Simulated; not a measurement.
Cost and result for the atomization energy of C5H12O, SMILES `CCC(C)(C)O` (18 atoms, 17 bonds).

```csv
atom,x (Å),y (Å),z (Å)
C1,-1.935,0.135,0.395
C2,-0.933,0.230,-0.742
C3,0.529,0.008,-0.361
C4,1.022,1.061,0.622
C5,0.762,-1.392,0.190
O6,1.228,0.151,-1.597
H7,-2.947,0.308,0.023
H8,-1.744,0.880,1.171
H9,-1.927,-0.850,0.866
H10,-1.179,-0.501,-1.519
H11,-0.997,1.214,-1.216
H12,0.865,2.062,0.214
H13,2.092,0.932,0.812
H14,0.509,0.990,1.583
H15,1.828,-1.556,0.374
H16,0.419,-2.143,-0.526
H17,0.240,-1.548,1.137
H18,2.165,0.022,-1.425
```

The species carries charge 0 and has multiplicity 1. The structure was optimised at the PBE0-D4/def2-TZVP level. It is one conformer, not always the lowest. Program: an electronic-structure code. All runs use 2 threads of an AMD EPYC 7R13 on a shared host and a share of an NVIDIA H100 80 GB. Times are those of one run each, without the atoms' runs, and a repeat can differ threefold. Electronic energies, without spin–orbit coupling; frozen cores. CCSD(T)/CBS adds CCSD(T) − MP2 in def2-TZVPP to the MP2 limit, and its time is that of the two runs behind it. T1 = 0.009. B3LYP takes the VWN-RPA correlation (the form of Gaussian; ORCA's B3LYP/G).

CCSD(T)/CBS is a level of theory with its own doubt, some kJ/mol a heavy atom from the limit and from the frozen cores, so smaller differences don't rank the functionals.

| level | functions | wall time |
| --- | --- | --- |
| PBE0-D4/def2-TZVPP | 354 | 1.9 s |
| B3LYP-D4/def2-TZVPP (with forces) | 354 | 2.2 s |
| PBE-D4/def2-TZVPP (with forces) | 354 | 2.4 s |
| r2SCAN-D4/def2-TZVPP (with forces) | 354 | 2.5 s |
| B2PLYP/def2-TZVPP | 354 | 2.5 s |
| ωB97X-V/def2-TZVPP | 354 | 2.6 s |
| ωB97M-V/def2-TZVPP (with forces) | 354 | 3.6 s |
| MP2/def2-QZVPP | 702 | 4.3 s |
| CCSD(T)/def2-TZVPP | 354 | 9 s |
| CCSD(T)/CBS(def2) | – | 13 s |

Problem. What atomization energy does each give, and how far from CCSD(T)/CBS? (Best estimate.)

Solution. The program gave:
```
                             level  atomization (kcal/mol)  difference from CCSD(T)/CBS  per bond
                PBE0-D4/def2-TZVPP                  1707.6                          6.8       0.4
 B3LYP-D4/def2-TZVPP (with forces)                  1698.8                         -2.0      -0.1
   PBE-D4/def2-TZVPP (with forces)                  1729.2                         28.4       1.7
r2SCAN-D4/def2-TZVPP (with forces)                  1702.3                          1.5       0.1
                 B2PLYP/def2-TZVPP                  1682.2                        -18.6      -1.1
                ωB97X-V/def2-TZVPP                  1701.1                          0.3       0.0
  ωB97M-V/def2-TZVPP (with forces)                  1704.0                          3.2       0.2
                    MP2/def2-QZVPP                  1703.4                          2.6       0.1
                CCSD(T)/def2-TZVPP                  1664.2                        -36.6      -2.2
                 CCSD(T)/CBS(def2)                  1700.8                          0.0       0.0
```

From PBE to PBE0 (25 % exact exchange), in def2-TZVPP and without D4, the atomization energy moves by −20.2 kcal/mol: exact exchange takes away binding that semilocal exchange gives to molecules. In def2-TZVPP, CCSD(T) changes the Hartree–Fock value by +394.5 kcal/mol (the triples alone add +20.6 kcal/mol) and MP2 changes it by +412.2 kcal/mol; breaking electron pairs costs correlation energy, which Hartree–Fock lacks. The D4 term adds +13.6 kcal/mol with B3LYP and +7.2 kcal/mol with PBE0; it sums over pairs of atoms, weighted by their polarisabilities, and B3LYP, whose exchange is more repulsive, gets the larger term.
